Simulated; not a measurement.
# PH3+ (doublet): SPW92, PBE, r2SCAN over a scan of the scale of all distances, 6-31G

Aim: run PH3+ (doublet) with these functionals over a scan of the scale of all distances, and hold them against the top wave-function level at the same points.

The runs use an electronic-structure code, Gaussian basis; 6-31G, all electrons in the functionals.

Plan: SPW92, PBE, r2SCAN, at 0.886; 1.000; 1.125; 1.279; 1.523; 1.782; 1.989; 2.396.

22 further runs of the same task are left out: 1 for a known fault of the program, 15 that didn't finish, 6 set aside as unsound or not needed.

**1. What is computed**

The geometry derives from a PBE0/def2-TZVP stationary point (not a proven minimum). All distances are scaled together.

4 atoms, charge 1, spin multiplicity 2.

Atoms are counted from 1 here; the program's logs count them from 0.

Bond lengths: P1–H2 1.405 Å, P1–H3 1.405 Å, P1–H4 1.405 Å. Angles: H2–P1–H3 113.3°, H2–P1–H4 113.3°, H3–P1–H4 113.3°.

No dispersion term is added.

The geometry shown and the zero of energy belong to the point 1.000. The yardstick, FCI, and other wave-function levels (R restricted, U unrestricted, valence and pair active spaces) come from earlier runs.

**2. SPW92, 0.886**

The input, in.yaml:

```yaml
crystal:
  periodic: [false, false, false]
  atoms:
    - {symbol: P, position_ang: [0.000070, -0.000040, -0.029186]}
    - {symbol: H, position_ang: [1.199690, 0.012852, 0.301838]}
    - {symbol: H, position_ang: [-0.611702, 1.033772, 0.296082]}
    - {symbol: H, position_ang: [-0.590152, -1.045406, 0.298956]}
basis:
  gaussian: {orbitals: 6-31G}
total_charge: 1
magnetization: {spin_polarized: true, initial_magnetization: 1}
hamiltonian: {xc: {name: SPW92}}
```

Command:

```bash
> dft run in.yaml --threads 1 --pin off --events-out ev --progress --plain --max-ram 2393MiB
```

After this run come: SPW92, 1.000; SPW92, 1.125; SPW92, 1.279; SPW92, 1.523; SPW92, 1.782; SPW92, 1.989; SPW92, 2.396; PBE, 0.886; PBE, 1.000; PBE, 1.125; PBE, 1.279; PBE, 1.523; PBE, 1.782; PBE, 1.989; PBE, 2.396; r2SCAN, 0.886; r2SCAN, 1.000; r2SCAN, 1.125; r2SCAN, 1.279; r2SCAN, 1.523; r2SCAN, 1.782; r2SCAN, 1.989; r2SCAN, 2.396.

Q: Predict the results of all the runs planned. Wanted: span of the FCI curve; largest miss, SPW92; largest miss, PBE; largest miss, r2SCAN; largest miss, RCCSD(T); largest miss, UCCSD(T).

The runs gave:

| quantity | value |
| --- | --- |
| span of the FCI curve | 195.2 kcal/mol |
| largest miss, SPW92 | +35.3 kcal/mol (2.396) |
| largest miss, PBE | +16.1 kcal/mol (2.396) |
| largest miss, r2SCAN | +24.1 kcal/mol (2.396) |
| largest miss, RCCSD(T) | -32.6 kcal/mol (2.396) |
| largest miss, UCCSD(T) | +6.2 kcal/mol (1.782) |

**Reading.** Of the functionals, PBE keep the smallest largest miss at the points compared (at most 16.1 kcal/mol) and SPW92 strays most (35.3 kcal/mol, at 2.396). SPW92, PBE, r2SCAN clearly break the spin symmetry at some points (⟨S²⟩ up to 1.84 above the pure value), so energy there is bought with a mixed spin. Restricted CCSD(T) does no better than the best of them: it misses by -32.6 kcal/mol at 2.396. Functionals and the yardstick converge differently with the basis, so part of each miss in 6-31G is the basis.

Run times: 90 timed runs behind this (inputs of 4 atoms) needed 0.18 to 14 s of wall time each (median 1.3 s), on one thread of Arm Neoverse V1. Of these: SPW92/6-31G (8 runs), 0.27 to 2.4 s each; PBE/6-31G (8 runs), 0.42 to 6.5 s each; CCSD(T)/6-31G (16 runs), 0.3 to 8 s each; r2SCAN/6-31G (8 runs), 1 to 14 s each. This isn't a like-for-like benchmark. The hosts were shared, so the times are rough. The program was a development build.
